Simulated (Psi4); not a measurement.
# C3H4F2 (SMILES C/C(F)=C\F) at M06-L/6-31G(d) (spherical functions)

Aim: the vertical ionisation energy of C3H4F2 at M06-L/6-31G* (spherical functions), from 2 runs. 

The calculation is run with Psi4 1.11.

1 further run of the same task is left out (set aside as unsound or not needed).

## Step 1: The structure to begin with

C3H4F2 has 9 atoms, charge 0, and is taken as a singlet. SMILES: `C/C(F)=C\F`. The coordinates come from a PBE0-D4/def2-TZVP relaxation.

Bond lengths: C1–C2 1.476 Å, C2–F3 1.346 Å, C2–C4 1.323 Å, C4–F5 1.339 Å, C1–H6 1.089 Å, C1–H7 1.093 Å, C1–H8 1.093 Å, C4–H9 1.082 Å. Some angles: C1–C2–F3 114.4°, C1–C2–C4 128.4°, F3–C2–C4 117.1°, C2–C4–F5 120.9°, C2–C1–H6 110.3°, C2–C1–H7 110.4°, C2–C1–H8 110.3°, C2–C4–H9 124.5°, F5–C4–H9 114.6°, H6–C1–H7 109.0°.

## Step 2: Energy and forces at M06-L/6-31G(d) (spherical functions)

File job.in:

```
memory 2200 MB

molecule geom {
  0 1
  C     -0.083600    -0.905600    -0.707100
  C      0.463600     0.193800     0.110900
  F      1.803900     0.306600     0.067200
  C     -0.190800     1.061800     0.864700
  F     -1.525900     1.018200     0.962800
  H     -1.168900    -0.934100    -0.623300
  H      0.324300    -1.864700    -0.376800
  H      0.189000    -0.770100    -1.757300
  H      0.276900     1.847900     1.441900
  symmetry c1
}

set basis 6-31G*
set reference rks
set puream true
set e_convergence 1e-09
set d_convergence 1e-08
set scf_type pk
set dft_radial_points 99
set dft_spherical_points 590

energy_value, wavefunction = gradient('m06-l', return_wfn=True)
oeprop(wavefunction, 'WIBERG_LOWDIN_INDICES', 'MULLIKEN_CHARGES', 'LOWDIN_CHARGES')
print_variables()
```

On the command line:

```console
$ psi4 -i job.in -o job.out -n 1
```

job.out:

```text
Psi4 1.11 release

gradient() will perform analytic gradient computation.

   => Loading Basis Set <=

    Name: 6-31G*
    Role: ORBITAL
    Keyword: BASIS

         ---------------------------------------------------------
                                   SCF
                              RKS Reference
                        1 Threads,   2098 MiB Core
         ---------------------------------------------------------

  ==> Geometry <==

    Molecular point group: c1
    Full point group: C1

    Geometry (in Angstrom), charge = 0, multiplicity = 1:

       Center              X                  Y                   Z               Mass
    ------------   -----------------  -----------------  -----------------  -----------------
         C           -0.175493717089    -1.259762351046    -0.982187560151    12.000000000000
         C            0.371706282911    -0.160362351046    -0.164187560151    12.000000000000
         F            1.712006282911    -0.047562351046    -0.207887560151    18.998403162730
         C           -0.282693717089     0.707637648954     0.589612439849    12.000000000000
         F           -1.617793717089     0.664037648954     0.687712439849    18.998403162730
         H           -1.260793717089    -1.288262351046    -0.898387560151     1.007825032230
         H            0.232406282911    -2.218862351046    -0.651887560151     1.007825032230
         H            0.097106282911    -1.124262351046    -2.032387560151     1.007825032230
         H            0.185006282911     1.493737648954     1.166812439849     1.007825032230

  Running in c1 symmetry.

  Rotational constants: A =      0.30234  B =      0.12722  C =      0.09107 [cm^-1]
  Rotational constants: A =   9063.84334  B =   3814.08041  C =   2730.08829 [MHz]
  Nuclear repulsion =  172.975178843140895

  Charge       = 0
  Multiplicity = 1
  Electrons    = 40
  Nalpha       = 20
  Nbeta        = 20

  ==> Algorithm <==

  SCF Algorithm Type is PK.
  DIIS enabled.
  MOM disabled.
  Fractional occupation disabled.
  Guess Type is SAD.
  Energy threshold   = 1.00e-09
  Density threshold  = 1.00e-08
  Integral threshold = 1.00e-12

  ==> Primary Basis <==

  Basis Set: 6-31G*
    Blend: 6-31G*
    Number of shells: 38
    Number of basis functions: 78
    Number of Cartesian functions: 83
    Spherical Harmonics?: true
    Max angular momentum: 2

  ==> DFT Potential <==

   => LibXC <=

    Version 7.1.2

   => Composite Functional: M06-L <=

    M06-L Meta-GGA XC Functional

    Deriv               =              1
    GGA                 =           TRUE
    Meta                =           TRUE

    Exchange Hybrid     =          FALSE
    MP2 Hybrid          =          FALSE

   => Exchange Functionals <=

    1.0000   XC_MGGA_X_M06_L

   => Correlation Functionals <=

    1.0000   XC_MGGA_C_M06_L

   => LibXC Density Thresholds  <==

    XC_MGGA_C_M06_L:  1.00E-12
    XC_MGGA_X_M06_L:  1.00E-15

   => Molecular Quadrature <=

    Radial Scheme          =       TREUTLER
    Pruning Scheme         =           NONE
    Nuclear Scheme         =       TREUTLER

    Blocking Scheme        =         OCTREE
    BS radius alpha        =              1
    Pruning alpha          =              1
    Radial Points          =             99
    Spherical Points       =            590
    Total Points           =         494517
    Total Blocks           =           3560
    Max Points             =            256
    Max Functions          =             77
    Weights Tolerance      =       1.00E-15

  ==> Integral Setup <==

  Using in-core PK algorithm.
   Calculation information:
      Number of atoms:                   9
      Number of AO shells:              38
      Number of primitives:             91
      Number of atomic orbitals:        83
      Number of basis functions:        78

      Integral cutoff                 1.00e-12
      Number of threads:                 1

  Performing in-core PK
  Using 9495642 doubles for integral storage.
  We computed 255762 shell quartets total.
  Whereas there are 274911 unique shell quartets.

  ==> DiskJK: Disk-Based J/K Matrices <==

    J tasked:                  Yes
    K tasked:                   No
    wK tasked:                  No
    Memory [MiB]:              282
    Schwarz Cutoff:          1E-12

  Cached 50.0% of DFT collocation blocks in 1.144 [GiB].

  Minimum eigenvalue in the overlap matrix is 3.2521214641E-03.
  Reciprocal condition number of the overlap matrix is 6.7940220957E-04.
    Using symmetric orthogonalization.

  ==> Pre-Iterations <==

  SCF Guess: Superposition of Atomic Densities via on-the-fly atomic UHF (no occupation information).

   -------------------------
    Irrep   Nso     Nmo
   -------------------------
     A         78      78
   -------------------------
    Total      78      78
   -------------------------

  ==> Iterations <==

                        Total Energy        Delta E     RMS |[F,P]|

   @RKS iter SAD:  -315.87266562708976   -3.15873e+02   0.00000e+00
   @RKS iter   1:  -316.13587694616717   -2.63211e-01   7.72239e-03 DIIS/ADIIS
   @RKS iter   2:  -316.10521654932984    3.06604e-02   8.16253e-03 DIIS/ADIIS
   @RKS iter   3:  -316.31565225618107   -2.10436e-01   1.54505e-03 DIIS/ADIIS
   @RKS iter   4:  -316.32050131132701   -4.84906e-03   6.90068e-04 DIIS/ADIIS
   @RKS iter   5:  -316.32182848040111   -1.32717e-03   2.19172e-04 DIIS/ADIIS
   @RKS iter   6:  -316.32195298914507   -1.24509e-04   7.68727e-05 DIIS
   @RKS iter   7:  -316.32196623854281   -1.32494e-05   1.81230e-05 DIIS
   @RKS iter   8:  -316.32196712833820   -8.89795e-07   4.93736e-06 DIIS
   @RKS iter   9:  -316.32196719871183   -7.03736e-08   1.14295e-06 DIIS
   @RKS iter  10:  -316.32196720063320   -1.92136e-09   6.87422e-07 DIIS
   @RKS iter  11:  -316.32196720163296   -9.99762e-10   6.87965e-08 DIIS
   @RKS iter  12:  -316.32196720164478   -1.18234e-11   8.53560e-09 DIIS
  Energy and wave function converged.

  ==> Post-Iterations <==

   Electrons on quadrature grid:
      Ntotal   =   40.0000001653 ; deviation = 1.653e-07

    Orbital Energies [Eh]
    ---------------------

    Doubly Occupied:

       1A    -24.520522     2A    -24.518515     3A    -10.138513
       4A    -10.126048     5A    -10.066881     6A     -1.201295
       7A     -1.197181     8A     -0.761521     9A     -0.677437
      10A     -0.553772    11A     -0.497502    12A     -0.480845
      13A     -0.436285    14A     -0.419940    15A     -0.398429
      16A     -0.375923    17A     -0.371375    18A     -0.352293
      19A     -0.316187    20A     -0.208687

    Virtual:

      21A      0.008965    22A      0.076792    23A      0.118088
      24A      0.132207    25A      0.155700    26A      0.165112
      27A      0.208110    28A      0.296362    29A      0.391546
      30A      0.513803    31A      0.516163    32A      0.570406
      33A      0.577038    34A      0.607819    35A      0.612232
      36A      0.663676    37A      0.668151    38A      0.757568
      39A      0.829860    40A      0.843273    41A      0.859315
      42A      0.897099    43A      0.978607    44A      1.070542
      45A      1.195086    46A      1.213280    47A      1.235636
      48A      1.270571    49A      1.296613    50A      1.324179
      51A      1.385700    52A      1.427607    53A      1.431389
      54A      1.518241    55A      1.692416    56A      1.722793
      57A      1.766208    58A      1.796695    59A      1.812581
      60A      1.828647    61A      1.930503    62A      1.959200
      63A      1.982755    64A      2.025236    65A      2.061084
      66A      2.132350    67A      2.162595    68A      2.201890
      69A      2.235661    70A      2.291137    71A      2.453939
      72A      2.512643    73A      2.551369    74A      2.613769
      75A      2.899236    76A      2.984803    77A      3.129936
      78A      3.265179

    Final Occupation by Irrep:
              A
    DOCC [    20 ]
    NA   [    20 ]
    NB   [    20 ]

  @RKS Final Energy:  -316.32196720164478

   => Energetics <=

    Nuclear Repulsion Energy =            172.9751788431408954
    One-Electron Energy =                -778.2915147031997094
    Two-Electron Energy =                 327.7104776110985540
    DFT Exchange-Correlation Energy =     -38.7161089526844719
    Empirical Dispersion Energy =           0.0000000000000000
    VV10 Nonlocal Energy =                  0.0000000000000000
    Total Energy =                       -316.3219672016447817

Computation Completed

Properties will be evaluated at   0.000000,   0.000000,   0.000000 [a0]

Properties computed using the SCF density matrix

 Multipole Moments:

 ------------------------------------------------------------------------------------
     Multipole            Electronic (a.u.)      Nuclear  (a.u.)        Total (a.u.)
 ------------------------------------------------------------------------------------

 L = 1.  Multiply by 2.5417464519 to convert [e a0] to [Debye]
 Dipole X            :          0.7637515           -0.7884857           -0.0247342
 Dipole Y            :          3.3349424           -3.5230052           -0.1880628
 Dipole Z            :          2.5706632           -2.7174307           -0.1467675
 Magnitude           :                                                    0.2398335

 ------------------------------------------------------------------------------------

	total time  =         19 seconds =       0.32 minutes

         ------------------------------------------------------------
                                   SCF GRAD
         ------------------------------------------------------------

  ==> Geometry <==

    Molecular point group: c1
    Full point group: C1

    Geometry (in Angstrom), charge = 0, multiplicity = 1:

       Center              X                  Y                   Z               Mass
    ------------   -----------------  -----------------  -----------------  -----------------
         C           -0.175493717089    -1.259762351046    -0.982187560151    12.000000000000
         C            0.371706282911    -0.160362351046    -0.164187560151    12.000000000000
         F            1.712006282911    -0.047562351046    -0.207887560151    18.998403162730
         C           -0.282693717089     0.707637648954     0.589612439849    12.000000000000
         F           -1.617793717089     0.664037648954     0.687712439849    18.998403162730
         H           -1.260793717089    -1.288262351046    -0.898387560151     1.007825032230
         H            0.232406282911    -2.218862351046    -0.651887560151     1.007825032230
         H            0.097106282911    -1.124262351046    -2.032387560151     1.007825032230
         H            0.185006282911     1.493737648954     1.166812439849     1.007825032230

  Nuclear repulsion =  172.975178843140895

  ==> Basis Set <==

  Basis Set: 6-31G*
    Blend: 6-31G*
    Number of shells: 38
    Number of basis functions: 78
    Number of Cartesian functions: 83
    Spherical Harmonics?: true
    Max angular momentum: 2

  ==> DirectJKGrad: Integral-Direct SCF Gradients <==

    Gradient:                    1
    J tasked:                  Yes
    K tasked:                   No
    wK tasked:                  No
    Integrals threads:           1
    Schwarz Cutoff:          1E-12

  ==> DFT Potential <==

   => LibXC <=

    Version 7.1.2

   => Composite Functional: M06-L <=

    M06-L Meta-GGA XC Functional

    Deriv               =              1
    GGA                 =           TRUE
    Meta                =           TRUE

    Exchange Hybrid     =          FALSE
    MP2 Hybrid          =          FALSE

   => Exchange Functionals <=

    1.0000   XC_MGGA_X_M06_L

   => Correlation Functionals <=

    1.0000   XC_MGGA_C_M06_L

   => LibXC Density Thresholds  <==

    XC_MGGA_C_M06_L:  1.00E-12
    XC_MGGA_X_M06_L:  1.00E-15

   => Molecular Quadrature <=

    Radial Scheme          =       TREUTLER
    Pruning Scheme         =           NONE
    Nuclear Scheme         =       TREUTLER

    Blocking Scheme        =         OCTREE
    BS radius alpha        =              1
    Pruning alpha          =              1
    Radial Points          =             99
    Spherical Points       =            590
    Total Points           =         494517
    Total Blocks           =           3560
    Max Points             =            256
    Max Functions          =             77
    Weights Tolerance      =       1.00E-15

  -Total Gradient:
     Atom            X                  Y                   Z
    ------   -----------------  -----------------  -----------------
       1       -0.000561260721    -0.003117704998    -0.002342558917
       2       -0.001201999014     0.005692679186     0.004641978708
       3       -0.006685193678    -0.000270690567     0.000444637331
       4        0.001315253364    -0.004806585702    -0.003938564599
       5        0.006745312116     0.000105695557    -0.000586114740
       6        0.002340916462     0.000609876077     0.000248634807
       7       -0.000486482020     0.002628441659     0.000445824717
       8       -0.000263961984     0.001001229020     0.002431622004
       9       -0.001250124431    -0.001802408387    -0.001309039962

	total time  =          4 seconds =       0.07 minutes

Properties will be evaluated at   0.000000,   0.000000,   0.000000 [a0]
OEProp: No title given, name of density matrix used for the following properties is 'SCF density'
  Mulliken Charges: (a.u.)
   Center  Symbol    Alpha    Beta     Spin     Total
       1     C     3.32305  3.32305  0.00000 -0.64610
       2     C     2.77602  2.77602  0.00000  0.44795
       3     F     4.67669  4.67669  0.00000 -0.35338
       4     C     2.96444  2.96444  0.00000  0.07112
       5     F     4.66458  4.66458  0.00000 -0.32915
       6     H     0.39473  0.39473  0.00000  0.21054
       7     H     0.39608  0.39608  0.00000  0.20784
       8     H     0.39610  0.39610  0.00000  0.20779
       9     H     0.40831  0.40831  0.00000  0.18338

   Total alpha = 20.00000, Total beta = 20.00000, Total charge = -0.00000

  Lowdin Charges: (a.u.)
   Center  Symbol    Alpha    Beta     Spin     Total
       1     C     3.19631  3.19631  0.00000 -0.39262
       2     C     2.96233  2.96233  0.00000  0.07534
       3     F     4.55886  4.55886  0.00000 -0.11773
       4     C     3.02235  3.02235  0.00000 -0.04469
       5     F     4.55933  4.55933  0.00000 -0.11866
       6     H     0.42200  0.42200  0.00000  0.15599
       7     H     0.42370  0.42370  0.00000  0.15260
       8     H     0.42370  0.42370  0.00000  0.15260
       9     H     0.43142  0.43142  0.00000  0.13716

  Total alpha = 20.00000, Total beta = 20.00000, Total charge = -0.00000

  Wiberg Bond Indices using Orthogonal Lowdin Orbitals:

  Irrep: 1 Size: 9 x 9

                 1                   2                   3                   4                   5

    1     0.00000000000000     1.12422893232793     0.06022982354193     0.07494058673316     0.01009439000415
    2     1.12422893232793     0.00000000000000     1.23868954892805     1.85558224025951     0.14288718607118
    3     0.06022982354193     1.23868954892805     0.00000000000000     0.14622249137300     0.02469517741368
    4     0.07494058673316     1.85558224025951     0.14622249137300     0.00000000000000     1.26517618468063
    5     0.01009439000415     0.14288718607118     0.02469517741368     1.26517618468063     0.00000000000000
    6     0.92609395029871     0.03431028115939     0.01266671091754     0.00332395117574     0.00622086195199
    7     0.92166263754147     0.02778597926743     0.00288734975977     0.02608139946450     0.00277693054751
    8     0.92166490961435     0.02779772677710     0.00290191258098     0.02605648701317     0.00277448014825
    9     0.01315460328345     0.04747344322033     0.00375752470218     0.89710598525614     0.03527947268348

                 6                   7                   8                   9

    1     0.92609395029871     0.92166263754147     0.92166490961435     0.01315460328345
    2     0.03431028115939     0.02778597926743     0.02779772677710     0.04747344322033
    3     0.01266671091754     0.00288734975977     0.00290191258098     0.00375752470218
    4     0.00332395117574     0.02608139946450     0.02605648701317     0.89710598525614
    5     0.00622086195199     0.00277693054751     0.00277448014825     0.03527947268348
    6     0.00000000000000     0.00748729016129     0.00748738341488     0.00131864275559
    7     0.00748729016129     0.00000000000000     0.00672509855117     0.00019633191552
    8     0.00748738341488     0.00672509855117     0.00000000000000     0.00019730311396
    9     0.00131864275559     0.00019633191552     0.00019730311396     0.00000000000000

  Atomic Valences:

 #  #
 Irrep: 1
      1:    4.052069833345146
      2:    4.498755338010914
      3:    1.492050539217134
      4:    4.294489325955862
      5:    1.489904683500862
      6:    0.998909071835136
      7:    0.995603017208665
      8:    0.995605301213854
      9:    0.998483306930657

  Variable Map:
  ----------------------------------------------------------------------------
  "CURRENT ENERGY"              =>    -316.321967201645
  "CURRENT REFERENCE ENERGY"    =>    -316.321967201645
  "DD SOLVATION ENERGY"         =>       0.000000000000
  "DFT FUNCTIONAL TOTAL ENERGY" =>    -316.321967201645
  "DFT TOTAL ENERGY"            =>    -316.321967201645
  "DFT VV10 ENERGY"             =>       0.000000000000
  "DFT XC ENERGY"               =>     -38.716108952684
  "GRID ELECTRONS ALPHA"        =>      20.000000082629
  "GRID ELECTRONS BETA"         =>      20.000000082629
  "GRID ELECTRONS TOTAL"        =>      40.000000165258
  "NUCLEAR REPULSION ENERGY"    =>     172.975178843141
  "ONE-ELECTRON ENERGY"         =>    -778.291514703200
  "PCM POLARIZATION ENERGY"     =>       0.000000000000
  "PE ENERGY"                   =>       0.000000000000
  "SCF ITERATION ENERGY"        =>    -316.321967201645
  "SCF ITERATIONS"              =>      12.000000000000
  "SCF TOTAL ENERGY"            =>    -316.321967201645
  "TWO-ELECTRON ENERGY"         =>     327.710477611099
  "XC GRID RADIAL POINTS"       =>      99.000000000000
  "XC GRID SPHERICAL POINTS"    =>     590.000000000000
  "XC GRID TOTAL POINTS"        =>  494517.000000000000

  Array Variable Map:
  ----------------------------------------------------------------------------
  "CURRENT DIPOLE"              =>      -0.024734206210 ... -0.146767521316 1 by 3
  "CURRENT GRADIENT"            =>      -0.000561260721 ... -0.001309039962 9 by 3
  "DFT TOTAL GRADIENT"          =>      -0.000561260721 ... -0.001309039962 9 by 3
  "SCF DIPOLE"                  =>      -0.024734206210 ... -0.146767521316 1 by 3
  "SCF TOTAL ENERGIES"          =>    -315.872665627090 ... -316.321967201645 1 by 13
  "SCF TOTAL GRADIENT"          =>      -0.000561260721 ... -0.001309039962 9 by 3

    Psi4 run time: 0:00:23.29
```

Run time: 24 s. Hardware: 1 thread of Intel Xeon 6975P-C (Granite Rapids), shared host; peak memory 1.5 GiB.

[end of part 1 of 2]
